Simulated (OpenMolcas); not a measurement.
# CCSD[T]/4-31G (electric field -0.001 a.u., field axis x) run of CH5NS (SMILES NCS)

What is the vertical singlet–triplet gap of CH5NS at CCSD[T]/4-31G (electric field -0.001 a.u., field axis x)? 

The results are computed with OpenMolcas 26.06.

11 further runs of the same task are left out: 5 that didn't finish, 6 set aside as unsound or not needed.

### 1 The system as given

The species is CH5NS (8 atoms), meant as a singlet with charge 0. SMILES: `NCS`. The shape is that of a GFN2-xTB optimisation. This is one conformer, not always the lowest.

Bond lengths: N1–C2 1.431 Å, C2–S3 1.840 Å, N1–H4 1.010 Å, N1–H5 1.012 Å, C2–H6 1.090 Å, C2–H7 1.099 Å, S3–H8 1.331 Å. Angles: N1–C2–S3 110.6°, N1–C2–H6 110.0°, N1–C2–H7 115.5°, S3–C2–H6 104.1°, S3–C2–H7 106.6°, C2–N1–H4 112.6°, C2–N1–H5 112.3°, C2–S3–H8 95.7°, H6–C2–H7 109.4°, H4–N1–H5 109.9°.

### 2 The energy at CCSD[T]/4-31G (electric field -0.001 a.u., field axis x)

The input, input.xyz:

```xyz
8

N     -0.791970     0.673660    -0.128630
C      0.532760     0.147330    -0.007460
S      0.577960    -1.212080     1.232110
H     -0.801430     1.629490    -0.453980
H     -1.379080     0.102270    -0.723110
H      1.199210     0.904320     0.405300
H      0.967320    -0.256650    -0.932170
H     -0.304770    -1.988340     0.607940
```

The input, calc.inp:

```
&GATEWAY
 Coord=input.xyz
 Basis=4-31G
 Group=NoSym

&SEWARD

&FFPT
 Dipole
 X 0.001

&SCF
 PrOrbitals=1 2

&RASSCF
 FileOrb=$Project.ScfOrb
 Spin=1
 Nactel=0 0 0
 Inactive=17
 Ras2=0
 OutOrbitals=Canonical
 OrbListing=Few

&MOTRA
 JobIph
 Frozen=7

&CCSDT
 CCT
 Triples=1
 Iterations=50
 Extrapolation=5 4
```

On the command line:

```sh
export MOLCAS_MEM=1860
pymolcas calc.inp > calc.log
```

Standard output:

```text
--- Start Module: gateway ---

                                              &GATEWAY

                       available to each process: 1.9 GB of memory, 1 thread

++    Symmetry information:
      ---------------------

                    Character Table for C1

                             E
                    a        1  x, y, xy, Rz, z, xz, Ry, yz, Rx, I
--

++    Basis set information:
      ----------------------

      Basis set label: N.4-31G.........

      Electronic valence basis set:
      ------------------
      Associated Effective Charge   7.000000 au
      Associated Actual Charge      7.000000 au
      Nuclear Model: Point charge

      Shell  nPrim  nBasis  Cartesian Spherical Contaminant
         s       8       3        X
         p       4       2        X

      Basis set label: C.4-31G.........

      Electronic valence basis set:
      ------------------
      Associated Effective Charge   6.000000 au
      Associated Actual Charge      6.000000 au
      Nuclear Model: Point charge

      Shell  nPrim  nBasis  Cartesian Spherical Contaminant
         s       8       3        X
         p       4       2        X

      Basis set label: S.4-31G.........

      Electronic valence basis set:
      ------------------
      Associated Effective Charge  16.000000 au
      Associated Actual Charge     16.000000 au
      Nuclear Model: Point charge

      Shell  nPrim  nBasis  Cartesian Spherical Contaminant
         s      12       4        X
         p       8       3        X

      Basis set label: H.4-31G.........

      Electronic valence basis set:
      ------------------
      Associated Effective Charge   1.000000 au
      Associated Actual Charge      1.000000 au
      Nuclear Model: Point charge

      Shell  nPrim  nBasis  Cartesian Spherical Contaminant
         s       4       2        X
--

++    Molecular structure info:
      -------------------------

                    ************************************************
                    **** Cartesian Coordinates / bohr, angstrom ****
                    ************************************************

     Center  Label                x              y              z                     x              y              z
        1      N1              -1.496606       1.273033      -0.243075             -0.791970       0.673660      -0.128630
        2      C2               1.006770       0.278413      -0.014097              0.532760       0.147330      -0.007460
        3      S3               1.092186      -2.290499       2.328350              0.577960      -1.212080       1.232110
[... 4 lines of this table left out ...]
        8      H8              -0.575932      -3.757418       1.148840             -0.304770      -1.988340       0.607940

                    ***************************************
                    *    InterNuclear Distances / bohr    *
                    ***************************************

               1 N1            2 C2            3 S3            4 H4            5 H5            6 H6
    1 N1       0.000000
    2 C2       2.703441        0.000000
    3 S3       5.100278        3.477595        0.000000
    4 H4       1.908112        3.861817        6.766206        0.000000
    5 H5       1.912820        3.858614        5.787749        3.127204        0.000000
    6 H6       3.920024        2.059334        4.451384        4.336826        5.530209        0.000000
    7 H7       4.055765        2.076233        4.530835        4.969177        4.502993        3.375397
    8 H8       5.300048        4.488352        2.515097        7.186686        5.104530        6.172929

               7 H7            8 H8
    7 H7       0.000000
    8 H8       4.995780        0.000000

                    *******************************************
                    *    InterNuclear Distances / angstrom    *
                    *******************************************

               1 N1            2 C2            3 S3            4 H4            5 H5            6 H6
    1 N1       0.000000
    2 C2       1.430600        0.000000
    3 S3       2.698951        1.840264        0.000000
    4 H4       1.009729        2.043585        3.580522        0.000000
    5 H5       1.012221        2.041891        3.062745        1.654845        0.000000
    6 H6       2.074387        1.089752        2.355571        2.294950        2.926461        0.000000
    7 H7       2.146219        1.098695        2.397615        2.629575        2.382881        1.786183
    8 H8       2.804665        2.375134        1.330932        3.803030        2.701201        3.266573

               7 H7            8 H8
    7 H7       0.000000
    8 H8       2.643653        0.000000

                    **************************************
                    *    Valence Bond Angles / degree    *
                    **************************************
                          Atom centers                 Phi
                      2 C2       1 N1       4 H4       112.60
                      2 C2       1 N1       5 H5       112.28
                      4 H4       1 N1       5 H5       109.86
                      1 N1       2 C2       6 H6       110.05
                      1 N1       2 C2       7 H7       115.48
                      6 H6       2 C2       7 H7       109.41

[... 60 lines left out ...]
      Nuclear repulsion energy =  108.27437320
[... 29 lines left out ...]
      Nuclear repulsion energy =  108.27308566
[... 40 lines left out ...]
++ Convergence information
                                   SCF        iterations: Energy and convergence statistics
[... 14 lines left out ...]
       Convergence after  10 Iterations
[... 3 lines left out ...]
 *                                             SCF/KS-DFT Program, Final results                                             *
 *                                                       Final Results                                                       *
[... 92 lines left out ...]
      Dipole Moment (debye):
[... 34 lines left out ...]
      Nuclear repulsion energy =  108.27308566
[... 68 lines left out ...]
                                         RASSCF iterations: Energy and convergence statistics
[... 8 lines left out ...]
      Convergence after  4 iterations
[... 2 lines left out ...]
      Natural orbitals and occupation numbers for root  1
[... 2 lines left out ...]
      *                                                    Final results                                                     *
[... 2 lines left out ...]
++    Final optimization conditions:
[... 3 lines left out ...]
      RASSCF energy for state  1                   -492.11390878
[... 9 lines left out ...]
      Final state energy(ies):
[... 2 lines left out ...]
::    RASSCF root number  1 Total energy:   -492.11390878
[... 23 lines left out ...]
      Von Neumann Entropy (Root   1) = -0.00000
[... 30 lines left out ...]
      Dipole Moment (debye):
[... 12 lines left out ...]
      Natural orbitals for root   1 are written to the RASORB.1 file
      Spin density orbitals for root   1 are written to the SPDORB.1 file
[... 9 lines left out ...]
      *** WARNING: Default frozen orbitals is overwritten by user input.
[... 17 lines left out ...]
      Nuclear repulsion energy =  108.27308566
[... 31 lines left out ...]
      Symmetry species                           1
      Frozen orbitals                            7
      Deleted orbitals                           0

      Wave function specifications from previous RASSCF:
      --------------------------------------------------

      Number of closed shell electrons          34
      Number of electrons in active shells       0
      Max number of holes in RAS1 space          0
      Max number of electrons in RAS3 space      0
      Number of inactive orbitals               17
      Number of active orbitals                  0
      Number of secondary orbitals              24
      Spin quantum number                      0.0
      State symmetry                             1
      Number of configuration state fnc.         1
      Number of root(s) available                1
      CI root used                               1
      This is a closed shell RHF reference function

      Orbital specifications from previous RASSCF:
      --------------------------------------------

      Symmetry species                           1
      Frozen orbitals                            0
      Inactive orbitals                         17
      Active orbitals                            0
      Secondary orbitals                        24
      Deleted orbitals                           0
      Number of basis functions                 41

      SCF energy:   -492.11390878
      -----------

      Required WRK size-sum :               289264

      Wave function specifications:
      -----------------------------

      Spin mutiplicity                           1
      State symmetry                             1

      Orbital specifications:
      -----------------------

      Symmetry species                           1
      Total no. of orbitals                     34
      No. of occupied orbitals with alpha spin  10
      No. of occupied orbitals with beta spin   10
      No. of virtual orbitals with alpha spin   24
      No. of virtual orbitals with beta spin    24

      Methods and options:
      --------------------

      Max no. of iterations                  50
      Type of denominators                  diagonal Fock matrix elements
      energy convergence criterium                0.00000010000000

 DIIS EXTRAPOLATION USED     : YES
 FIRST ITERATION OF EXT.     :  5
 EXTRAPOLATION CYCLE         :  4

 SPIN ADAPTATION             : NONE
 RST. INF. WILL BE SAVED IN  : RSTART
 PREFERENCE MATRIX MULT.     : NORMAL
 DENOMINATOR SHIFT FOR OCC.  :      0.00000
 DENOMINATOR SHIFT FOR VIRT. :      0.00000
 LEVEL OF OUTPUT PRINTING    : MINIMAL
 INPUT/OUTPUT HANDLING       : Standard SQ
 MATRIX OPERATIONS           : ESSL

  nProcs, myRank                    1                    0
  Basic Work space requirements    :               436134
  Max Size            232498275
  Final Work space requirements    :               492778
  Allocation of work space   : Done

      Iteration       Total enegy      Corr. energy      Difference
          1         -492.37339385      -0.25948507      -0.25948507
          2         -492.39322604      -0.27931726      -0.01983218
          3         -492.40129672      -0.28738794      -0.00807068
[... 9 lines of this table left out ...]
         13         -492.40543813      -0.29152935      -0.00000004
      Convergence after                    14  Iterations

      Total energy (diff) :    -492.40543813      -0.00000004
      Correlation energy  :        -0.2915293508660
      Reference energy    :      -492.1139087811815
      E1aa   contribution :       0.00000000
      E1bb   contribution :       0.00000000
      E2aaaa contribution :      -0.02389658
      E2bbbb contribution :      -0.02389658
      E2abab contribution :      -0.24373619

 Five largest amplitudes of :T1aa
  SYMA   SYMB   SYMI   SYMJ     A      B      I      J     VALUE
    1      0      1      0      3      0      8      0    -0.0147605793
    1      0      1      0      5      0      9      0     0.0100127521
    1      0      1      0      2      0     10      0     0.0071230695
    1      0      1      0      5      0      8      0    -0.0061591112
    1      0      1      0     10      0      8      0     0.0060493048
 Euclidian norm is :     0.0348299887

 Five largest amplitudes of :T1bb
  SYMA   SYMB   SYMI   SYMJ     A      B      I      J     VALUE
    1      0      1      0      3      0      8      0    -0.0147605793
    1      0      1      0      5      0      9      0     0.0100127521
    1      0      1      0      2      0     10      0     0.0071230695
    1      0      1      0      5      0      8      0    -0.0061591112
    1      0      1      0     10      0      8      0     0.0060493048
 Euclidian norm is :     0.0348299887

 Five largest amplitudes of :T2aaaa
  SYMA   SYMB   SYMI   SYMJ     A      B      I      J     VALUE
    1      1      1      1     13     12     10      8    -0.0071469856
    1      1      1      1      7      3     10      9    -0.0065934583
    1      1      1      1      7      5      9      5     0.0064626240
    1      1      1      1     14      7      9      5     0.0063972995
    1      1      1      1     12     10     10      8    -0.0062932929
 Euclidian norm is :     0.0895750237

 Five largest amplitudes of :T2bbbb
  SYMA   SYMB   SYMI   SYMJ     A      B      I      J     VALUE
    1      1      1      1     13     12     10      8    -0.0071469856
    1      1      1      1      7      3     10      9    -0.0065934583
    1      1      1      1      7      5      9      5     0.0064626240
    1      1      1      1     14      7      9      5     0.0063972995
    1      1      1      1     12     10     10      8    -0.0062932929
 Euclidian norm is :     0.0895750237

 Five largest amplitudes of :T2abab
  SYMA   SYMB   SYMI   SYMJ     A      B      I      J     VALUE
    1      1      1      1      1      1      8      8    -0.0284298055
    1      1      1      1      7      7      5      5    -0.0281886552
    1      1      1      1     12     12     10     10    -0.0249523967
    1      1      1      1      3      3      7      7    -0.0246320904
    1      1      1      1      1      1      7      7    -0.0242910119
 Euclidian norm is :     0.3389704606

      Happy Landing!

  **********************************
   Triples Contribution Calculation
  **********************************

 NORB  34
 NOA   10
 NOB   10
 NVA   24
 NVB   24

 NUMBER OF IRREPS             :  1
 MULTIPLICITY                 :  1
 OVERALL SYMMETRY STATE       :  1
 METHOD                       : CCSD+T(CCSD)
 TYPE OF DENOMINATOR          : DIAGONAL
 SPIN ADAPTATION             : NONE
 CCSD RESULTS LOAD FROM FILE : RSTART
 PREFERENCE MATRIX MULT.     : NORMAL
 DENOMINATOR SHIFT FOR OCC.  :  0.00000E+00
 DENOMINATOR SHIFT FOR VIRT. :  0.00000E+00
 LEVEL OF OUTPUT PRINTING    : MINIMAL
 INPUT/OUTPUT HANDLING       : Standard SQ
 MATRIX HANDLING             : ESSL
 IJ CYCLE SEGMENTED          : NO

  Work space requirements :               303468
  Allocation of work space : Done
       CCSD     =      -492.4054381320475
       T3 corr. =        -0.0059339358300
       CCSD + T3=      -492.4113720678776
  T3 energy decomposition into spin parts
  Eaaa =  -1.0801740017961916E-004
  Eaab =  -2.8589505148230339E-003
  Eabb =  -2.8589505148230343E-003
  Ebbb =  -1.0801740017961916E-004

      Happy Landing!

--- Stop Module: ccsdt /rc=_RC_ALL_IS_WELL_ ---
--- Module ccsdt spent 1 second ---

.##################.
.# Happy landing! #.
.##################.

    Timing: Wall=3.01 User=2.44 System=0.54
```

Run time: 3.3 s. Hardware: 1 thread of Arm Neoverse V2, shared host; peak memory 0.37 GiB.

(Part 1 of 2 ends here.)
